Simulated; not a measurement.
Atom: oxygen atom, O (charge 0, triplet).

Basis-set convergence of Hartree-Fock and CCSD(T) correlation energies (hartree) with the program. Valence correlation only, unless marked. Open shells are spin-unrestricted. No spin-orbit coupling. No relativistic terms.

| basis | functions | E(HF) | E(corr, CCSD(T)) |
|---|---|---|---|
| def2-SVPD | 23 | -74.72423 | -0.12542 |
| def2-TZVPPD | 40 | -74.81595 | -0.16233 |
| def2-QZVPPD | 66 | -74.81870 | -0.17568 |

Extrapolating the two largest sets (X = 3 and 4) as X^-3: E(corr) = (64·(-0.17568) - 27·(-0.16233))/37 = -0.1854 Eh, an estimate of the basis-set limit. The largest set recovers 94.7 % of it, the smallest 67.6 %.
